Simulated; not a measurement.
Zero-point energy: B3LYP/6-31G* against CCSD(T) for 12 period-3 main-group species (kcal/mol; each level at its own relaxed geometries; where no basis is named, def2-TZVP; correlated levels with the program's default frozen cores; DFT functionals carry a dispersion term only where D3 is named; B3LYP without a tag has the VWN-RPA local term).

| species | quantity | B3LYP/6-31G* |
|---|---|---|
| [SOF]+, singlet | harmonic zero-point energy | 3.90 |
| SiH(OH), singlet | harmonic zero-point energy | 13.08 |
| PH5, singlet | harmonic zero-point energy | 26.54 |
| [Al(Me)H]+, singlet | harmonic zero-point energy | 26.32 |
| [PH4]+, singlet | harmonic zero-point energy | 22.40 |
| [AlHF]+, singlet | harmonic zero-point energy | 5.47 |
| carbonyl sulfide, singlet | harmonic zero-point energy | 5.74 |
| [BClH]+, singlet | harmonic zero-point energy | 7.70 |
| SiHF, singlet | harmonic zero-point energy | 5.30 |
| SH2, singlet | harmonic zero-point energy | 9.50 |
| SiCl2, singlet | harmonic zero-point energy | 1.69 |
| [HOSi]+, singlet | harmonic zero-point energy | 8.11 |

**Question.** In which direction, and by how much, should these B3LYP/6-31G* values differ from CCSD(T)?

**Answer.** Over these rows B3LYP/6-31G* lies above CCSD(T) in 3 and below it in 8. Mean signed difference -0.04 kcal/mol (median -0.06), mean absolute 0.11 kcal/mol. Range: -0.40 (PH5, singlet) to +0.26 ([Al(Me)H]+, singlet); the mean absolute value is 1.0 % of the mean CCSD(T) value.

```csv
species,quantity,B3LYP/6-31G*,CCSD(T),B3LYP/6-31G* − CCSD(T)
"[SOF]+, singlet",harmonic zero-point energy,3.90,4.01,-0.11
"SiH(OH), singlet",harmonic zero-point energy,13.08,13.16,-0.07
"PH5, singlet",harmonic zero-point energy,26.54,26.94,-0.40
"[Al(Me)H]+, singlet",harmonic zero-point energy,26.32,26.06,+0.26
"[PH4]+, singlet",harmonic zero-point energy,22.40,22.25,+0.15
"[AlHF]+, singlet",harmonic zero-point energy,5.47,5.46,+0.01
"carbonyl sulfide, singlet",harmonic zero-point energy,5.74,5.74,0.00
"[BClH]+, singlet",harmonic zero-point energy,7.70,7.74,-0.04
"SiHF, singlet",harmonic zero-point energy,5.30,5.38,-0.08
"SH2, singlet",harmonic zero-point energy,9.50,9.54,-0.04
"SiCl2, singlet",harmonic zero-point energy,1.69,1.78,-0.09
"[HOSi]+, singlet",harmonic zero-point energy,8.11,8.21,-0.10
```

CCSD(T) is a level with limits of its own, so these are differences from it and not errors. How the rows were picked: each rests on the lowest structure that CCSD(T) found for a species, here main-group singlets alone, and only if it has the bonds drawn (isomer and cluster sets apart). 39 such values of this class stand on points that pass the checks (modes over 15 cm⁻¹, clear bonding, no singlet with degenerate open orbitals and, where defined, T1 under 0.022 for singlets or 0.03 for open shells and <S²> within 0.1 of the pure value); d metals and atoms beyond krypton are not taken. For 39 of them B3LYP/6-31G* reaches like points (same bonds, angles within 12°, torsions within 30°, angle sums at three-coordinate atoms within 8°) that pass too. These 12, one a species, are a random draw from those not tabulated elsewhere. Differences are taken before rounding.

[SOF]+, singlet, SiH(OH), singlet, SiHF, singlet, SiCl2, singlet: The log notes that the restricted HF determinant, a minimum among restricted ones, is lowered by spin polarisation, as is common in HF with low-lying triplets, stretched bonds or diradicals.
[SOF]+, singlet: The multiplicity was held at 1; other spin states were not compared, and one may lie lower.
